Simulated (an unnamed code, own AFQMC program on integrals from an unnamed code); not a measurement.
**C2H5Cl2InO, singlet, reference energies and how methods fare**

```xyz
11

C     0.0339   -1.3564    0.5205
C     1.0340   -0.2232    0.4121
O     0.4450    1.0476    0.5396
In   -0.8896    1.7362   -0.7552
Cl   -1.3044    0.6675   -2.7914
Cl   -2.0201    3.7022   -0.2556
H     0.5352   -2.3365    0.4895
H    -0.6828   -1.3305   -0.3196
H    -0.5293   -1.2869    1.4638
H     1.7740   -0.3020    1.2295
H     1.6042   -0.3180   -0.5331
```

Geometry: a PBE0/def2-SVP stationary point, not shown to be a minimum. Basis def2-SVP with its core potentials. Only valence electrons are correlated. Integrals, coupled cluster, full CI and functionals: unnamed code; the random walks run on the same integrals in our own AFQMC program. The CISD trial takes its coefficients from CCSD amplitudes. Released means that phaseless walkers are propagated on without the constraint, phases kept. Uncertainties: one standard error, sampling alone. No spin–orbit coupling.

Best estimates are CCSD(T) at the basis-set limit (def2-TZVPP/QZVPP) plus the step from CCSD(T) to the highest rung at hand in def2-SVP, named in the table (released AFQMC can keep some 10 meV of bias). Fragments are relaxed and keep their bonds. No zero-point, core-correlation or spin–orbit terms. Where CCSD(T) in the larger sets was too dear, only MP2 was extrapolated. Other levels are in def2-SVP, the functionals in def2-TZVP; a dash marks a level that is missing or breaks spin symmetry for a member.

Cautions: inner d shell frozen; no spin-orbit coupling; C₂H₅Cl₂InO (singlet): the ph-AFQMC/HF walk drifts between its halves (2.0 errors), the released value is read at 0.90 1/Eh with a noise of 14 meV, more than in the cases checked (meV from the phaseless value at times in 1/Eh: -7 ± 13 at 0.21, -29 ± 13 at 0.42, -19 ± 19 at 0.63, -7 ± 14 at 0.90); C₂H₅ClInO (doublet): the released value is read at 0.90 1/Eh with a noise of 19 meV, more than in the cases checked (meV from the phaseless value at times in 1/Eh: 18 ± 17 at 0.21, 34 ± 17 at 0.42, 19 ± 16 at 0.63, 5 ± 19 at 0.90).

```tsv
process	wB97M-V (kcal/mol)
In4–Cl5 → C2H5ClInO (doublet) + Cl (doublet)	89.3
to free atoms	921.0
```

Problem. From these values, estimate the best estimates.

Solution. 
| process | best estimate (kcal/mol) | highest rung |
| --- | --- | --- |
| In4–Cl5 → C2H5ClInO (doublet) + Cl (doublet) | 91.3 ± 0.5 | released AFQMC |
| to free atoms | 927.8 ± 0.3 | released AFQMC |

Errors against the best estimates in kcal/mol, in the same order:

```json
{"level": "MP2", "error, 1": "-4.5", "error, 2": "-39.6"}
{"level": "CCSD(T)", "error, 1": "-8.5", "error, 2": "-56.8"}
{"level": "ph-AFQMC/CISD", "error, 1": "-9.0 ± 0.4", "error, 2": "-55.6 ± 0.2"}
{"level": "CCSD(T)/CBS", "error, 1": "0.2", "error, 2": "-1.0"}
{"level": "PBE", "error, 1": "-8.6", "error, 2": "3.3"}
{"level": "r2SCAN", "error, 1": "-6.6", "error, 2": "-5.8"}
{"level": "PBE0", "error, 1": "-6.8", "error, 2": "-13.1"}
{"level": "B3LYP", "error, 1": "-12.8", "error, 2": "-28.1"}
{"level": "wB97M-V", "error, 1": "-2.1", "error, 2": "-6.8"}
{"level": "B2PLYP", "error, 1": "-7.1", "error, 2": "-24.3"}
```

Cost at the first geometry (cards were shared with other jobs): PBE0/def2-SVP, 9.5 s on 1 thread of AMD EPYC 7R13 Processor (Zen 3), on a shared host; RCCSD(T)/def2-SVP, 2.4 s on 1 × NVIDIA H100 80GB HBM3 with 1 thread of AMD EPYC 7R13 Processor (Zen 3) (shared host).

Best estimates are given only where the step beyond CCSD(T) is under 0.3 eV and no member's determinant is very poor (T1 over 0.05, or 0.07 for open shells, ⟨S²⟩ too high by 0.3, two states mixed), so the hardest cases are missing from such tables.

The functionals ran in a triple-zeta set and keep a basis error of their own, a few kJ/mol for each bond in atomization energies and more for double hybrids, so close places among them and the extrapolated levels can swap.

Each member of a difference takes its own highest rung, so a best estimate needn't equal the limit plus the step of one row. Released energies are given only where the last usable release times agree within the noise; a slower fall can still hide under it. The exponents were fitted on light atoms, and def2 sets of heavy atoms don't grow evenly, so the limit is rough here.
